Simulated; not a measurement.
Input for the program: SC-NEVPT2 on CASSCF(8,8)/cc-pVTZ on BN, 2S+1 = 3, a point of a bond scan (R = 1.318 Å).

Input:
```yaml
crystal:
  periodic: [false, false, false]
  atoms:
    - {symbol: B, position_ang: [-0.00000000, -0.00000000, -0.76883392]}
    - {symbol: N, position_ang: [0.00000000, 0.00000000, 0.54916708]}
basis:
  gaussian:
    orbitals: cc-pVTZ
    pivot_positions_ang: [[-0.00000000, -0.00000000, -0.76883392], [0.00000000, 0.00000000, 0.54916708]]
magnetization: {spin_polarized: false, initial_magnetization: 2}
correlation: {method: sc_nevpt2, electrons: outside_noble_gas, active_space: {window: {electrons: 8, orbitals: 8}}}
output: {orbitals: {seedname: ./end}}
```

Problem. Predict the final total energy.

Solution. -79.2391 hartree.

Problem. How many basis functions does it have, and what does it roughly cost on one machine?

Solution. 60 functions; around 9 core-seconds (rough).
